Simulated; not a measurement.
We consider 1T (CdI2-type) VSe2 (undistorted form, which takes a superstructure on cooling), described by RPBE (plane waves, PAW).

Numerical settings: plane-wave cutoff 520 eV, spin-polarised with parallel moments, scalar-relativistic PAW data made under PBE.

Computed at the level's own relaxed cell.

Task: Estimate the volume per atom, lattice parameter a and c axis length that the calculation returns.

Result: 
- volume per atom = 28.33 Å³/atom
- lattice parameter a = 3.417 Å
- c axis length = 8.406 Å

Note: the magnetic order was assumed, not searched for or taken from measurement; for a layered or molecular solid the relaxed cell lies over 5 % above the published volume, where the minimum can be shallow; the cell comes from a level without a dispersion term, which matters for the spacing of layers, chains or molecules; the volume lies 41 % above that of the published cell; the bulk modulus comes from volumes at which shape and atoms were relaxed.

Computed values are for the static lattice.
